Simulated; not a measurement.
```yaml
crystal:
  periodic: [false, false, false]
  atoms:
    - {symbol: N, position_ang: [0.391519, -2.772604, 0.923123]}
    - {symbol: C, position_ang: [0.366045, -1.367153, 0.604984]}
    - {symbol: C, position_ang: [0.362289, 0.355621, 0.238795]}
    - {symbol: C, position_ang: [-0.719134, 0.999029, -0.833180]}
    - {symbol: O, position_ang: [-1.644527, 1.584332, -1.757843]}
    - {symbol: Xx, position_ang: [1.243821, 1.200762, 0.824107]}
basis:
  gaussian: {orbitals: STO-3G}
hamiltonian: {xc: {name: r2SCAN50}}
```

```sh
$ dft run in.yaml --threads 4 --pin off --events-out ev --progress --plain --max-ram 10444MiB
```

Task: How does the program answer? (Estimate.)

Result: the program gave: The program refused the input.
```
Error: YAML parse error: error: line 9 column 16: `Xx` is not an element symbol (H … Og, case-exact)
 7 |     - {symbol: C, position_ang: [-0.719134, 0.999029, -0.833180]}
 8 |     - {symbol: O, position_ang: [-1.644527, 1.584332, -1.757843]}
 9 |     - {symbol: Xx, position_ang: [1.243821, 1.200762, 0.824107]}
10 | basis:
11 |   gaussian: {orbitals: STO-3G}
```
